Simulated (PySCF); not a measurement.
An unknown is described by computed data only.

Formula: C5H5N.

- 1H NMR: chemical shifts (computed TMS as zero) by class: 7.10 (1 H), 6.74 (1 H), 5.81 (1 H), 5.71 (1 H), 5.41 (1 H) ppm [GIAO PBE/pcSseg-2]
- NMR, other nuclei: isotropic shieldings of nuclei other than C and H, by class: -64 (1 N) ppm [GIAO PBE/pcSseg-2]
- Dipole: 4.66 D [PBE/pcSseg-2]
- Rotational structure: rotational constants A, B, C: 26.588, 1.438, 1.364 GHz [PBE0-D3(BJ)/def2-SVP]
- 13C NMR: chemical shifts (computed TMS as zero) by class: 160.8 (1 C), 147.8 (1 C), 135.8 (1 C), 125.1 (1 C), 108.6 (1 C) ppm [GIAO PBE/pcSseg-2]
- Couplings: largest of the computed one-bond spin–spin couplings (means over like bonds): 13C–1H +177.7, 13C–1H +172.7, 13C–1H +167.9, 13C–1H +165.5, 13C–1H +163.4, 13C–13C +95.0, 13C–13C +80.1, 13C–13C +76.2 Hz [B3LYP/pcJ-1, spin–dipole term left out]

The electronic properties come from PySCF, for the isolated species, density fitting. Levels stand in brackets. One conformer (not necessarily the lowest) at the PBE0-D3(BJ)/def2-SVP geometry, without solvent, vibrations or thermal averaging. NMR values are class means; diastereotopic atoms form classes of their own.

Task: What is the compound? Reason from the data.

Result: Numbering: `[CH2:1]=[CH:2]/[CH:3]=[CH:4]/[C:5]#[N:6]`. Its formula, C5H5N, gives 4 degrees of unsaturation: 0 rings and 4 π bonds in the structure found. 5 carbons fall into 5 classes; from least to most shielded: alkene CH carbon [C3] (160.8 ppm), alkene CH carbon [C2] (147.8 ppm), terminal =CH2 carbon [C1] (135.8 ppm), nitrile carbon [C5] (125.1 ppm), alkene CH carbon [C4] (108.6 ppm). Hydrogen classes from least to most shielded: 1 H on an alkene CH carbon, C3 (7.10 ppm), 1 H on an alkene CH carbon, C2 (6.74 ppm), 1 H on a terminal =CH2 carbon, C1 (5.81 ppm), 1 H on a terminal =CH2 carbon, C1 (5.71 ppm), 1 H on an alkene CH carbon, C4 (5.41 ppm). The other shieldings belong to: -64 ppm, nitrile nitrogen [N6]. The couplings run between: +177.7 Hz, alkene CH carbon [C4] and its hydrogen; +172.7 Hz, terminal =CH2 carbon [C1] and its hydrogen; +167.9 Hz, terminal =CH2 carbon [C1] and its hydrogen; +165.5 Hz, alkene CH carbon [C3] and its hydrogen; +163.4 Hz, alkene CH carbon [C2] and its hydrogen; +95.0 Hz, alkene CH carbon [C4] and nitrile carbon [C5]; +80.1 Hz, alkene CH carbon [C3] and alkene CH carbon [C4]; +76.2 Hz, terminal =CH2 carbon [C1] and alkene CH carbon [C2]. The optimised geometry has point group Cs and is an asymmetric top. Structure: E-2,4-pentadienenitrile, `C=C/C=C/C#N`. Computed isomers that give other values at the same levels: `N#C[C@]12C[C@H]1C2` (rotational constant A: 8.901 GHz; this holds for the one conformer computed); `C#CC#CCN` (smallest rotational constant: 1.264 GHz; this holds for the one conformer computed); `[H]/N=C/C=C\C#C` (rotational constant A: 9.907 GHz; this holds for the one conformer computed). The assignments are read from this structure; whether some other isomer fits the data as well wasn't checked.

The values belong to the conformer `[CH2:1]=[CH:2]/[CH:3]=[CH:4]/[C:5]#[N:6]`: C1–C2–C3–C4 180°.

Wall-clock times with 11 atoms in the input: B3LYP/pcJ-1 indirect spin-spin coupling, 11 s; PBE0-D3(BJ)/def2-SVP geometry optimisation (4 runs), 15 to 24 s each; PBE/pcSseg-2 NMR shielding, 27 s. They ran on one thread of AMD EPYC 9R45 (where recorded). This isn't a like-for-like benchmark. Some hosts were shared with other jobs, which can slow a run.
